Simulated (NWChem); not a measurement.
# acetic acid (C₂H₄O₂); SMILES O=C(C)O

```xyz
8

C     -0.0342     1.3883     0.0000
C      0.1062    -0.1045     0.0000
O     -1.0893    -0.7160     0.0000
O      1.1418    -0.7142     0.0000
H      0.9582     1.8512     0.0000
H     -0.6027     1.7099    -0.8848
H     -0.6027     1.7099     0.8848
H     -0.9060    -1.6682     0.0000
```
Atoms are numbered in this order, from 1.

Program: NWChem. Pople sets run with spherical d functions. The geometry was optimised at PBE0/def2-SVP. GIAO values for the isolated, static molecule; σ is the absolute isotropic shielding, δ = σ(reference) − σ with the isolated reference molecule computed at the same levels (13C: tetramethylsilane, 1H: tetramethylsilane, 17O: water).

| level | δ C1 (ppm) | δ C2 (ppm) | δ O3 (ppm) | δ O4 (ppm) | δ H5 (rotor mean) (ppm) | δ H8 (ppm) | relative time |
|---|---|---|---|---|---|---|---|
| LDA (Slater exchange, VWN5)/pcSseg-1 | 19.0 | 174.6 | 239.5 | 469.9 | 1.97 | 5.57 | 4 |
| B3LYP/6-311G** | 19.6 | 170.7 | 219.7 | 456.1 | 1.90 | 5.15 | 4 |
| Hartree-Fock/6-31G* | 19.7 | 165.2 | 153.2 | 387.2 | 1.97 | 5.37 | 1 |

Times are rough ratios from one shared machine.
